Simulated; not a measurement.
**Nudged elastic band run: CH6AlF**

Input file:

```yaml
crystal:
  periodic: [false, false, false]
  atoms:
    - { symbol: Al, position_ang: [-0.469099, -0.921666, 0.21657] }
    - { symbol: C, position_ang: [-0.331904, 1.045932, -0.016935] }
    - { symbol: H, position_ang: [-1.117654, -1.774109, -0.959043] }
    - { symbol: H, position_ang: [-0.415334, -1.507624, 1.694112] }
    - { symbol: H, position_ang: [1.777657, -0.173654, -0.454522] }
    - { symbol: F, position_ang: [1.571394, -1.076806, -0.30833] }
    - { symbol: H, position_ang: [0.380601, 1.534727, 0.673944] }
    - { symbol: H, position_ang: [-1.31156, 1.509985, 0.201507] }
    - { symbol: H, position_ang: [-0.084003, 1.363215, -1.047304] }
basis:
  gaussian: { orbitals: def2-SVP }
hamiltonian:
  xc: b3lyp
  dispersion: d4
neb:
  order_check: false
  images: 7
  f_tol: 0.03
  max_iterations: 60
  final_atoms:
    - { symbol: Al, position_ang: [-0.16120481, -1.53728697, 0.19684929] }
    - { symbol: C, position_ang: [0.08119344, 1.27236052, -0.15119887] }
    - { symbol: H, position_ang: [-1.18959634, -1.68795239, -0.98763472] }
    - { symbol: H, position_ang: [-0.5163768, -1.43596402, 1.72880992] }
    - { symbol: H, position_ang: [0.89484292, 0.54313643, -0.29699536] }
    - { symbol: F, position_ang: [1.46150962, -1.73893463, -0.18516878] }
    - { symbol: H, position_ang: [0.40355334, 1.99809178, 0.60742313] }
    - { symbol: H, position_ang: [-0.85960082, 0.81379217, 0.19689564] }
    - { symbol: H, position_ang: [-0.11422255, 1.77275711, -1.10898126] }
  initial_path:
    images:
      - { positions_ang: [[-0.469099, -0.921666, 0.21657], [-0.331904, 1.045932, -0.016935], [-1.117654, -1.774109, -0.959043], [-0.415334, -1.507624, 1.694112], [1.777657, -0.173654, -0.454522], [1.571394, -1.076806, -0.30833], [0.380601, 1.534727, 0.673944], [-1.31156, 1.509985, 0.201507], [-0.084003, 1.363215, -1.047304]] }
      - { positions_ang: [[-0.44238361, -0.98112273, 0.20767442], [-0.24632163, 1.05527002, -0.03669362], [-1.10951784, -1.83030193, -0.94027645], [-0.48119514, -1.49182426, 1.68546147], [1.56165759, -0.12112016, -0.41296551], [1.59176121, -1.03811164, -0.32896068], [0.43067235, 1.57571394, 0.65614739], [-1.24052008, 1.41034937, 0.22000971], [-0.06405485, 1.4211474, -1.05039774]] }
      - { positions_ang: [[-0.41566821, -1.04057947, 0.19877885], [-0.16073927, 1.06460805, -0.05645223], [-1.10138168, -1.88649487, -0.9215099], [-0.54705628, -1.47602453, 1.67681095], [1.34565817, -0.06858632, -0.37140901], [1.61212843, -0.99941729, -0.34959136], [0.4807437, 1.61670088, 0.63835078], [-1.16948017, 1.31071374, 0.23851242], [-0.0441067, 1.4790798, -1.05349148]] }
      - { positions_ang: [[-0.38895282, -1.1000362, 0.18988327], [-0.0751569, 1.07394607, -0.07621085], [-1.09324551, -1.9426878, -0.90274335], [-0.61291742, -1.46022479, 1.66816042], [1.12965876, -0.01605248, -0.32985252], [1.63249564, -0.96072293, -0.37022204], [0.53081505, 1.65768782, 0.62055417], [-1.09844025, 1.21107811, 0.25701513], [-0.02415855, 1.5370122, -1.05658522]] }
      - { positions_ang: [[-0.36223742, -1.15949294, 0.18098769], [0.01042547, 1.08328409, -0.09596946], [-1.08510935, -1.99888073, -0.8839768], [-0.67877856, -1.44442506, 1.65950989], [0.91365935, 0.03648136, -0.28829603], [1.65286285, -0.92202857, -0.39085272], [0.5808864, 1.69867476, 0.60275756], [-1.02740033, 1.11144248, 0.27551784], [-0.0042104, 1.5949446, -1.05967897]] }
      - { positions_ang: [[-0.31197927, -1.25394145, 0.18495309], [0.02811746, 1.1305532, -0.10977682], [-1.1112311, -1.92114865, -0.90989128], [-0.63817812, -1.4423098, 1.6768349], [0.90895524, 0.16314513, -0.29047086], [1.60502454, -1.12625509, -0.33943173], [0.53655313, 1.77352901, 0.60392395], [-0.98545045, 1.03702991, 0.25586229], [-0.03171344, 1.63939773, -1.07200454]] }
      - { positions_ang: [[-0.26172112, -1.34838995, 0.18891849], [0.04580946, 1.17782231, -0.12358417], [-1.13735284, -1.84341656, -0.93580576], [-0.59757768, -1.44019454, 1.69415991], [0.90425113, 0.28980889, -0.29264569], [1.55718623, -1.3304816, -0.28801075], [0.49221987, 1.84838327, 0.60509034], [-0.94350058, 0.96261733, 0.23620674], [-0.05921648, 1.68385086, -1.08433011]] }
      - { positions_ang: [[-0.21146297, -1.44283846, 0.19288389], [0.06350145, 1.22509142, -0.13739152], [-1.16347459, -1.76568448, -0.96172024], [-0.55697724, -1.43807928, 1.71148491], [0.89954703, 0.41647266, -0.29482052], [1.50934792, -1.53470812, -0.23658976], [0.4478866, 1.92323753, 0.60625673], [-0.9015507, 0.88820475, 0.21655119], [-0.08671951, 1.72830399, -1.09665568]] }
      - { positions_ang: [[-0.16120481, -1.53728697, 0.19684929], [0.08119344, 1.27236052, -0.15119887], [-1.18959634, -1.68795239, -0.98763472], [-0.5163768, -1.43596402, 1.72880992], [0.89484292, 0.54313643, -0.29699536], [1.46150962, -1.73893463, -0.18516878], [0.40355334, 1.99809178, 0.60742313], [-0.85960082, 0.81379217, 0.19689564], [-0.11422255, 1.77275711, -1.10898126]] }
```

Launched with:

```bash
$ dft run input.yaml --threads 2 --pin off --max-ram 3072MiB --backend cpu --events-out ev --progress --plain --runs-dir out
```

Output, in part (warnings, iteration lines, the closing report on the highest movable image, with atoms numbered from 0):

```
NEB end point (image 0): max|allowed force component| = 1.234e-2 eV/Å (the criterion of neb.relax_end_points is 1.000e-2)
NEB end point (image 8): max|allowed force component| = 8.557e-3 eV/Å (the criterion of neb.relax_end_points is 1.000e-2)
NEB iter   1: max|band force component| = 3.085e0 eV/Å  barrier→ = 0.3715 eV  barrier← = 2.1004 eV  Δτ_max = 0.2000 Å  (199 SCF iters)
NEB iter   2: max|band force component| = 1.833e0 eV/Å  barrier→ = 0.1373 eV  barrier← = 1.8661 eV  Δτ_max = 0.1610 Å  (168 SCF iters)
NEB iter   3: max|band force component| = 1.955e0 eV/Å  barrier→ = 0.0920 eV  barrier← = 1.8208 eV  Δτ_max = 0.0743 Å  (171 SCF iters)
NEB iter   4: max|band force component| = 4.437e-1 eV/Å  barrier→ = 0.0919 eV  barrier← = 1.8207 eV  CI = image 3  Δτ_max = 0.0252 Å  (167 SCF iters)
NEB iter   5: max|band force component| = 9.710e-2 eV/Å  barrier→ = 0.0919 eV  barrier← = 1.8208 eV  CI = image 3  Δτ_max = 0.0196 Å  (171 SCF iters)
NEB iter   6: max|band force component| = 3.849e-2 eV/Å  barrier→ = 0.0919 eV  barrier← = 1.8207 eV  CI = image 3  Δτ_max = 0.0073 Å  (172 SCF iters)
NEB iter   7: max|band force component| = 1.996e-2 eV/Å  barrier→ = 0.0918 eV  barrier← = 1.8206 eV  CI = image 3  Δτ_max = 0.0000 Å  (304 SCF iters)
Total energy: -10444.37643585 eV, -383.8237545648 hartree
Atom 0 at    -0.353441    -1.037650     0.187650 Å, force     0.000343     0.000781    -0.006365 eV/Å
Atom 1 at    -0.102567     0.999803    -0.082903 Å, force     0.004362     0.004642    -0.005978 eV/Å
Atom 2 at    -1.125259    -1.738861    -0.999201 Å, force     0.000041     0.001142     0.000711 eV/Å
Atom 3 at    -0.468117    -1.465479     1.704259 Å, force    -0.000268     0.000637    -0.000035 eV/Å
Atom 4 at     1.171945    -0.013424    -0.275014 Å, force    -0.010077     0.009011     0.007667 eV/Å
Atom 5 at     1.561271    -0.979648    -0.274376 Å, force     0.006721    -0.010004     0.000537 eV/Å
Atom 6 at     0.507721     1.623417     0.593438 Å, force     0.000489    -0.000422    -0.002427 eV/Å
Atom 7 at    -1.144877     1.191204     0.246873 Å, force     0.000953    -0.003189     0.006298 eV/Å
Atom 8 at    -0.046578     1.420638    -1.100729 Å, force    -0.002563    -0.002599    -0.000407 eV/Å
Dipole moment:     0.051712     0.327362    -0.040989 e Å
```

It converged. A vibrational analysis at the climbing image gives 2 clearly imaginary modes (527i, 112i cm⁻¹): a point of higher order, so a lower path passes nearby. The orbitals stay closed-shell, which can raise the energy where a bond breaks towards radicals; this wasn't checked here.

Final band (atoms are numbered from 1 in the order of the input):

```tsv
image	path coordinate (Å)	energy (kcal/mol)	Al1–C2 (Å)	H5–F6 (Å)	C2–H5 (Å)
0	0.00	0.0	1.99	0.94	2.48
1	0.30	0.2	2.00	0.94	2.19
2	0.60	1.1	2.02	0.97	1.90
3	0.90	2.1	2.07	1.04	1.64
4	1.21	-5.2	2.16	1.30	1.35
5	1.52	-24.7	2.31	1.59	1.16
6	1.83	-35.5	2.52	1.85	1.11
7	2.14	-39.1	2.69	2.11	1.10
8	2.45	-39.9	2.84	2.35	1.10
```

The run took 67 s on 2 threads of Arm Neoverse V1, on a shared host, peak memory 0.14 GiB.
